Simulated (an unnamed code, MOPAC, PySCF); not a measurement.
Noncovalent pair: HCl (SMILES Cl) (first 2 atoms) with HCl (SMILES Cl); geometry from B3LYP-D3(BJ)/def2-TZVP, rigid monomers moved along the line of their centres of mass till Cl1···H4 is 3.48 Å.
(charge 0, multiplicity 1):
```xyz
4

Cl     0.16152     0.47011     0.07032
H     -0.60972    -0.44580    -0.39279
Cl    -0.91225    -1.36372     4.31132
H     -0.49270    -0.71830     3.27840
```

Interaction energies are E(AB) − E(A) − E(B) at the monomers' geometry in the complex; basis-set methods are counterpoise corrected. Rows marked so take none.

Cores are frozen in the correlated methods. CBS(a, b) extrapolates the correlation energy as X⁻³ and adds the Hartree–Fock energy of set b. Rows in 3-21G, 6-31G*, STO-3G carry no dispersion term and start afresh at each structure (6-31G* with six Cartesian d functions). MP2/6-31G* freezes PySCF's default core. The state reached by PM3 isn't checked.

Run with the unnamed code with Gaussian orbitals; MOPAC for PM3 (differences of heats of formation); PySCF for 3-21G rows, 6-31G* rows, STO-3G rows, the dispersion terms. Each number belongs to the level named beside it.

Other levels give for the interaction energy: PBE/def2-TZVPPD -36.5; B3LYP/def2-TZVPPD -24.4; B3LYP-D3(BJ)/def2-TZVPPD -41.1; wB97M-V/def2-TZVPPD -38.3; MP2/CBS(aug-cc-pV(T+d)Z, aug-cc-pV(Q+d)Z) + ΔCCSD(T)/aug-cc-pV(T+d)Z -40.2 meV.

Task: What do these common cheap choices give for the same quantity: PM3, HF/STO-3G (no counterpoise), HF/3-21G (no counterpoise), HF/6-31G* (no counterpoise), B3LYP/3-21G (no counterpoise), B3LYP/6-31G*, M06-2X/6-31G* (no counterpoise), MP2/6-31G* (no counterpoise)?

Result: PM3 -11.0; HF/STO-3G (no counterpoise) -21.7; HF/3-21G (no counterpoise) -36.9; HF/6-31G* (no counterpoise) -30.9; B3LYP/3-21G (no counterpoise) -41.3; B3LYP/6-31G* -29.6; M06-2X/6-31G* (no counterpoise) -41.6; MP2/6-31G* (no counterpoise) -39.4 meV. They span -41.6 to -11.0 meV.
